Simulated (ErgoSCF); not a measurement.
# LiF (SMILES [Li][F]): levels of theory compared

Aim: a comparison of 6 runs (HF/STO-3G, HF/3-21G, HF/def2-SVP, UKT3/STO-6G, PBE0/def2-SVP, B3LYP/6-31G*) of LiF. 

The calculation is run with ErgoSCF 3.8.

4 further runs of the same task are left out: 1 that didn't finish, 3 set aside as unsound or not needed.

### Step 1. Starting point

The species is LiF (2 atoms), meant as a singlet with charge 0. SMILES: `[Li][F]`. The shape comes from GFN2-xTB, which is rough for such elements, and wasn't checked as a minimum.

Bond lengths: Li1–F2 1.521 Å.

### Step 2. A single-point energy at HF/STO-3G (run 1)

Input file molecule.xyz:

```xyz
2

Li    -0.647950     0.212950    -0.336390
F      0.647950    -0.212950     0.336390
```

Input file run.inp:

```
set_nthreads("env")
scf.output_mulliken_pop = 1
scf.max_number_of_iterations = 120
tmpdir = "."
basis = "STO-3G"
scf.use_diagonalization = 1
molecule "molecule.xyz"
run "HF"
```

The basis set STO-3G is read from a file made from the Basis Set Exchange's data (not shown).

On the command line:

```bash
$ ergo run.inp
```

Standard output:

```text
[...]
INSC SCF_general constructor, number of basis functions: 10
[...]
INSC Energy   1 =        -79.45651739529
[...]
INDE E_LUMO =          0.08227665321
[...]
INSC Energy  11 =       -105.36702416284  ( diff     -0.000000000003254 )
[...]
RESC CONVERGED after  11 iterations.
RESC FINAL ENERGY:       -105.36702416284
[...]
INSC SCF: dipole_moment_x [atomic units] =      -1.16162575
INSC SCF: dipole_moment_y [atomic units] =       0.38177051
INSC SCF: dipole_moment_z [atomic units] =      -0.60307012
[...]
```

It took 0.56 s on 1 thread of Arm Neoverse V1, shared host; peak memory 0.26 GiB.

### Step 3. The energy at HF/3-21G (run 2)

molecule.xyz is that of step 2.

Input file run.inp:

```
set_nthreads(1)
molecule "molecule.xyz"
basis = "3-21G"
scf.output_mulliken_pop = 1
scf.max_number_of_iterations = 120
tmpdir = "."
scf.use_diagonalization = 1
run "HF"
```

The basis set 3-21G is read from a file made from the Basis Set Exchange's data (not shown).

On the command line:

```bash
$ ergo run.inp
```

Standard output:

```text
[...]
INSC SCF_general constructor, number of basis functions: 18
[...]
INSC Energy   1 =        -59.94459458891
[...]
INDE E_LUMO =          0.00314283788
[...]
INSC Energy  15 =       -106.35418516906  ( diff     -0.000000000006310 )
[...]
RESC CONVERGED after  15 iterations.
RESC FINAL ENERGY:       -106.35418516906
[...]
INSC SCF: dipole_moment_x [atomic units] =      -1.92686518
INSC SCF: dipole_moment_y [atomic units] =       0.63326791
INSC SCF: dipole_moment_z [atomic units] =      -1.00035215
[...]
```

Run time: 0.64 s. Hardware: 1 thread of Arm Neoverse V1, shared host; peak memory 0.26 GiB.

Runs 3 to 4 aren't shown in full; the table further down has their settings and results.

### Step 4. A single-point energy at PBE0/def2-SVP (run 5)

Input file ergo.in:

```
set_nthreads("env")
molecule_inline
Li    -1.22444804     0.40241718    -0.63568497
F      1.22444804    -0.40241718     0.63568497
EOF
tmpdir = "."
scf.use_diagonalization = 1
scf.max_number_of_iterations = 120
XC.radint = 1e-11
XC.angint = 41
XC.sparse_mode = 0
scf.output_mulliken_pop = 1
basis = "def2-SVP"
run "PBE0"
```

The basis set def2-SVP is read from a file made from the Basis Set Exchange's data (not shown).

On the command line:

```bash
$ ergo ergo.in
```

Standard output:

```text
[...]
INDF Weighted mixed functional:
[...]
INSC Energy   1 =        -51.15666859014
[...]
INDE E_LUMO =         -0.03745105672
[...]
INSC Energy  14 =       -107.21179921052  ( diff     -0.000000000002530 )
[...]
RESC CONVERGED after  14 iterations.
RESC FINAL ENERGY:       -107.21179921052
[...]
INSC SCF: dipole_moment_x [atomic units] =      -1.84020579
INSC SCF: dipole_moment_y [atomic units] =       0.60478773
INSC SCF: dipole_moment_z [atomic units] =      -0.95536132
[...]
```

Wall time 1.6 s (1 thread of Arm Neoverse V1, shared host); peak memory 0.26 GiB.

### Step 5. The energy at B3LYP/6-31G(d) (spherical functions) (run 6)

molecule.xyz: that of step 3 with these lines changed.

```diff
@@ -1,3 +1,3 @@
 2
-
+FLi
 Li    -0.647950     0.212950    -0.336390
```

Input file run.inp:

```
set_nthreads(1)
molecule "molecule.xyz"
basis = "6-31G*"
XC.radint = 1e-11
XC.angint = 41
scf.use_diagonalization = 1
scf.output_mulliken_pop = 1
tmpdir = "."
XC.sparse_mode = 0
scf.max_number_of_iterations = 120
charge = 0
run "B3LYP-G"
```

The basis set 6-31G* is read from a file made from the Basis Set Exchange's data (not shown).

On the command line:

```bash
$ ergo run.inp
```

Standard output:

```text
[...]
INDF Weighted mixed functional:
[...]
INSC Energy   1 =        -46.36504351266
[...]
INDE E_LUMO =         -0.04837801981
[...]
INSC Energy  27 =       -107.41633085930  ( diff     -0.000000000000597 )
[...]
RESC CONVERGED after  27 iterations.
RESC FINAL ENERGY:       -107.41633085930
[...]
INSC SCF: dipole_moment_x [atomic units] =      -1.83611257
INSC SCF: dipole_moment_y [atomic units] =       0.60344229
INSC SCF: dipole_moment_z [atomic units] =      -0.95323590
[...]
```

Run time: 4.2 s. Hardware: 1 thread of Arm Neoverse V1, shared host; peak memory 0.26 GiB.

### Step 6. The series

| run | level | Cartesian functions | solver | energy (Eh) | dipole moment (D) | wall time |
| --- | --- | --- | --- | --- | --- | --- |
| 1 | HF/STO-3G | no | diagonalisation | -105.367024 | 3.47 | 0.56 s |
| 2 | HF/3-21G | no | diagonalisation | -106.354185 | 5.75 | 0.64 s |
| 3 | HF/def2-SVP | no | diagonalisation | -106.848967 | 6.06 | 1.1 s |
| 4 | UKT3/STO-6G | yes | purification | -108.207949 | 2.63 | 2.5 s |
| 5 | PBE0/def2-SVP | no | diagonalisation | -107.211799 | 5.49 | 1.6 s |
| 6 | B3LYP/6-31G* (spherical functions) | no | diagonalisation | -107.416331 | 5.48 | 4.2 s |

### Step 7. Results

```
            quantity          value
 run 6: total energy  -107.41633 Eh
run 6: dipole moment         5.48 D
```

In words: The dipole moment (its size) runs from 2.63 D (UKT3/STO-6G) to 6.06 D (HF/def2-SVP). The two ends differ in method and basis. Totals of different functionals can't be ranked against each other. In runs 1, 4 the basis is minimal, so the values are rough. All runs together took 11 s, the longest 4.2 s.
